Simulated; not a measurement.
Molecule: CH₂N, charge 0, multiplicity 2. It need not be the lowest isomer of its formula. 
Coordinates optimised at B3LYP-D3(BJ)/def2-TZVP:
```xyz
4

N      0.6782     0.2132     0.1933
C     -0.4611    -0.1449    -0.1314
H     -0.6437    -1.1146    -0.6137
H     -1.3376     0.4917     0.0492
```
Charge 0, spin multiplicity 2.

Wanted: vertical electron affinity (to the singlet state of charge -1; a negative value means that the extra electron is unbound and the number depends on the basis; each state is the SCF solution reached for its spin; the UHF <S^2> is 0.93 for the doublet (pure: 0.75)), in eV. Correlated levels leave the core frozen unless marked. UHF or UKS for open shells. Spin-orbit coupling is left out. No relativistic terms. Anions need diffuse functions: aug- sets have them; def2-D sets add few. CBS(X,Y): correlation extrapolated as X^-3; Hartree-Fock from the larger set.

```json
[
 {"level": "HF/def2-SVPD", "program": "unnamed code", "vertical electron affinity (eV)": "-1.37"}
]
```

Q: Predict the CCSD(T)/CBS(def2-TZVPPD,def2-QZVPPD) result.

A: 0.33 eV, so HF/def2-SVPD differs from it by -1.70 eV.
